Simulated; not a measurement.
Input file for the program: R-SVWN5/def2-TZVPPD on C2H6S (SMILES CSC) with ghost functions. Files ending in .json are basis or fitting sets from the Basis Set Exchange.

Input:
```yaml
crystal:
  periodic: [false, false, false]
  atoms:
    - {symbol: C, position_ang: [1.56008720, -0.64847500, 2.64860351]}
    - {symbol: S, position_ang: [-0.21289618, -0.38274859, 2.44371035]}
    - {symbol: C, position_ang: [-0.48910883, 0.89144739, 3.69118652]}
    - {symbol: H, position_ang: [1.76332770, -1.06317209, 3.63431575]}
    - {symbol: H, position_ang: [1.86142579, -1.35698636, 1.88006721]}
    - {symbol: H, position_ang: [2.08590257, 0.29343365, 2.50133945]}
    - {symbol: H, position_ang: [-0.30063631, 0.48774552, 4.68436843]}
    - {symbol: H, position_ang: [-1.53101821, 1.19246495, 3.60600413]}
    - {symbol: H, position_ang: [0.15423142, 1.74505331, 3.48423038]}
basis:
  gaussian:
    orbitals: def2-TZVPPD.json
    ghost_atoms:
      - {symbol: B, position_ang: [-0.32926278, 0.60267203, 0.75954861]}
      - {symbol: H, position_ang: [0.00165623, -0.22085688, -0.05593228]}
      - {symbol: H, position_ang: [-1.49506387, 0.90385229, 0.70558004]}
      - {symbol: H, position_ang: [0.43342644, 1.52902770, 0.89040317]}
hamiltonian:
  xc: {name: SVWN5}
scf: {lower_state_search: off}
```

It printed:

```
WARN dft: RAYON_NUM_THREADS=1 ignored (pool sized by the plan → 1); use --threads N
Functional definition: SVWN5
these checks for a lower state are left out or cut short: stability, starts, cluster_reference, orbital_swaps, neighbouring_geometries, increment
integrals: 0.28 GiB planned
1317 factors; their error is unknown
mean field: 2.03 GiB planned
mean field evaluation 1: about -12936.8691 eV, gradient 7.8e1 eV
mean field evaluation 2: about -12914.1818 eV, gradient 1.1e2 eV
mean field evaluation 4: about -12950.3515 eV, gradient 5.7e0 eV
mean field evaluation 8: about -12950.4348 eV, gradient 5.8e-2 eV
mean field evaluation 16: about -12950.4008 eV, gradient 4.6e-5 eV
mean field -12950.40076410 eV, -475.9184499838 hartree, gradient 1.1e-6 eV, S^2 0.000000; 0 other end points of the search recorded, 0 dependent functions left out
reference -12950.40081853 eV, -475.9184519841 hartree; 17, 17 occupied and 298, 298 virtual orbitals, 1317 factors
Total energy: -12950.40081853 eV, -475.9184519841 hartree
Checks for a lower state left out: stability, starts, cluster_reference, orbital_swaps, neighbouring_geometries, increment
```

Self-consistency was reached.

Cost: about 2.6 core-seconds (a rough figure).
